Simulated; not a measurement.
What a trial cell of NiIr3 relaxes into

All numbers below come from DFT PBE, scalar-relativistic, plane waves, PAW.

The start puts NiIr3 on the Li3N structure type (P6/mmm, No. 191), with Ni in place of N, Ir in place of Li, at a guessed volume.

The final relaxation ran on this input, with the default PAW datasets:

```yaml
crystal:
  lattice:
    - [4.3449511769, 0.0, 0.0]
    - [-2.1724755885, 3.7628380974, 0.0]
    - [0.0, 0.0, 4.5065428579]
  atoms:
    - { symbol: Ni, position: [0.0, 0.0, 0.0], spin: 0.67 }
    - { symbol: Ir, position: [0.0, 0.0, 0.5], spin: 0.81 }
    - { symbol: Ir, position: [0.3333333333, 0.6666666667, 0.0], spin: 0.81 }
    - { symbol: Ir, position: [0.6666666667, 0.3333333333, 0.0], spin: 0.81 }
basis:
  ecutwfc: 420
kpoints:
  mp_grid: { grid: [12, 12, 10] }
hamiltonian:
  xc: pbe
scf:
  occupations: { method: gaussian, width: 0.1 }
output:
  forces: true
  stress: true
  eigenvalues: true
  populations: true
magnetization:
  spin_polarized: true
relax:
  adjacent_minimum: "off"
  f_tol: 0.01
  max_steps: 80
  cell: { stress_tol: 0.05 }
```

Launched as:

```bash
dft run input.yaml --threads 1 --pin off --max-ram 2560MiB --backend cpu --events-out ev --progress --plain --runs-dir out
```

Time: 3.1 min on 1 thread of Arm Neoverse V2, with other jobs on the host, peak memory 0.75 GiB.

End of the output:

```
SCF converged after 8 iterations
Magnetization: 3.0234 μB (36.0117 up, 32.9883 down)
Absolute magnetization: 3.1234 μB (∫|ρ↑−ρ↓|, with the PAW one-centre terms)
Spin contamination: 0.0204 ħ² per cell (⟨S²⟩ above its minimum at these occupations)
Per-site moments (μB) at R_I (Å): [(0.543479, 0.928309), (0.932251, 0.928309), (0.583710, 1.034888), (0.583710, 1.034888)]
Free energy (F): -41639.848593 eV
Harris-Foulkes:  -41639.848593 eV  (|F-HF|=2.18e-11)
Internal energy: -41639.815527 eV  (E = F + TS)
E sigma→0 (E₀):  -41639.832060 eV
Entropy (-TS):   -0.033066 eV (-8.267 meV/atom)
Fermi energy:    15.745770 eV
--- Per-component energies (eV) ---
  E_band       = -1040.502892
  E_kinetic    = 2144.977300
  E_local      = -10110.974145  (includes V_loc(G=0)·N_el)
  E_nonlocal   = 856.165130
  E_hartree    = 4144.191778
  E_xc         = -882.423248
  E_vxc        = -1000.896058  (∫ρ·V_xc dr)
  E_paw        = -29298.840896  (= ΣΔE_a)
  E_vpaw       = -1218.158957  (= ΣTr[D̂ρ^β])
  E_aug_tail   = 0.000711  (compensation charges beyond the density's cutoff)
  E_ewald      = -8492.912157
  E_smearing   = -0.033066  (= −TS)
  E_closure    =  0.000000  (closes the sum)
  Σ components = -41639.848593   (vs F -41639.848593, Δ=0.00e0)
--- Forces (eV/Å), atoms counted from 1 ---
  atom   1  Ni     0.00000000     0.00000000     0.00000000
  atom   2  Ir     0.00000000     0.00000000     0.00000000
  atom   3  Ir     0.00000000     0.00000000     0.00000000
  atom   4  Ir     0.00000000     0.00000000     0.00000000
  max |Σ_I F_I| component: 6.94e-18 eV/Å
--- Stress (GPa, compression-positive) ---
       -0.005982       0.000000       0.000000
        0.000000      -0.005982       0.000000
        0.000000       0.000000       0.000746
  P = ⅓ Tr σ = -0.0037 GPa (-0.037 kbar)
  k-point 0 ↑: bands = ["-88.3046", "-76.5918", "-76.4974", "-76.0278", "-48.9790", "-48.5663", "-48.5663", "-33.8775", "-33.8775", "-33.4451", "-33.2900", "-33.2777", "-33.2777", "-33.1557", "-32.7800", "-32.7800", "7.0192", "10.3463", "11.2428", "11.2428", "11.5409", "11.9712", "11.9712", "12.4767", "12.4767", "12.5343", "12.5343", "12.9834", "12.9834", "14.4464", "14.4464", "14.8576", "15.3281", "15.3281", "15.7236", "15.7236", "16.1224", "16.7127", "20.0286", "23.1246", "23.1246", "24.0243", "24.2971", "24.2971"]
  k-point 1 ↑: bands = ["-88.3046", "-76.5918", "-76.4974", "-76.0279", "-48.9782", "-48.5663", "-48.5663", "-33.8775", "-33.8775", "-33.4469", "-33.2906", "-33.2776", "-33.2776", "-33.1558", "-32.7800", "-32.7800", "7.0810", "10.4169", "11.2544", "11.2544", "11.6011", "12.0027", "12.0027", "12.3731", "12.3731", "12.5885", "12.5885", "13.0054", "13.0054", "14.4910", "14.4910", "14.8895", "15.2967", "15.2967", "15.6618", "15.6618", "15.9219", "16.2777", "20.5224", "23.2469", "23.2469", "24.0415", "24.2908", "24.2908"]
  k-point 2 ↑: bands = ["-88.3046", "-76.5918", "-76.4974", "-76.0280", "-48.9763", "-48.5663", "-48.5663", "-33.8775", "-33.8775", "-33.4517", "-33.2921", "-33.2775", "-33.2775", "-33.1558", "-32.7803", "-32.7803", "7.2481", "10.6218", "11.2822", "11.2822", "11.7913", "12.0963", "12.0963", "12.2252", "12.2252", "12.6235", "12.6235", "13.0492", "13.0492", "14.6050", "14.6050", "14.9751", "15.1204", "15.1668", "15.1668", "15.5445", "15.5445", "15.6814", "21.4464", "23.5842", "23.5842", "24.0977", "24.2741", "24.2741"]
  k-point 113 ↓: bands = ["-87.6144", "-76.2091", "-76.2091", "-75.4374", "-48.1548", "-47.9708", "-47.9708", "-33.6003", "-33.2271", "-33.2271", "-32.8484", "-32.6780", "-32.6726", "-32.6726", "-32.0621", "-32.0621", "9.6079", "10.2895", "10.2895", "10.9909", "12.2801", "12.2801", "12.6656", "12.6656", "13.4339", "13.8789", "14.6576", "14.6576", "14.6904", "14.8796", "14.8796", "14.9845", "14.9845", "15.5118", "15.5118", "16.2969", "17.1133", "17.3189", "17.3189", "17.3985", "19.6462", "19.6462", "29.2448", "29.3404"]
--- Relaxed structure (3 steps of the walk, 3 accepted, 1 SCFs on fresh bases) ---
  F+E_penalty+E_count = -41639.84859308 eV   max|allowed force component| = 3.585e-17 eV/Å   (the final SCF, on the basis selected at the relaxed cell)
  cell:  # Å, volume = 73.6020 Å³
    - [4.345404, 0.000000, 0.000000]
    - [-2.172702, 3.763230, 0.000000]
    - [0.000000, 0.000000, 4.500893]
  atoms:
    - { symbol: Ni, position: [0.000000, 0.000000, 0.000000] }
    - { symbol: Ir, position: [0.000000, 0.000000, 0.5] }
    - { symbol: Ir, position: [0.333333, 0.666667, 0.000000] }
    - { symbol: Ir, position: [0.666667, 0.333333, 0.000000] }
--- Löwdin populations: 4 sites ---
  site symbol q [e]    m [muB]
     0     Ni     17.7720     0.4992
     1     Ir     16.8411     1.2231
     2     Ir     16.8768     0.6809
     3     Ir     16.8768     0.6809
  spilling = 0.009179 (of n_electrons = 69.000000)
```

Total energies depend on the potentials used, so only differences within one code and one set of settings carry meaning.

The result has space group P6/mmm (No. 191). Around Ni lie 2 Ir at 2.25 Å and 6 Ir at 2.51 Å; around Ir on Wyckoff site b (1 atom of the primitive cell) lie 2 Ni at 2.25 Å; Ir on Wyckoff site c (2 atoms of the primitive cell) is coordinated by 3 Ni at 2.51 Å and 3 Ir at 2.51 Å.

Against the elements it lies at 1.46 eV/atom. Formation energies are uncorrected and refer to the elements' standard structures at the same level.

The k mesh leaves about 4 meV/atom of noise in metals. Spin–orbit coupling is left out.

Symmetry constrained the relaxation, so the result can be a saddle point.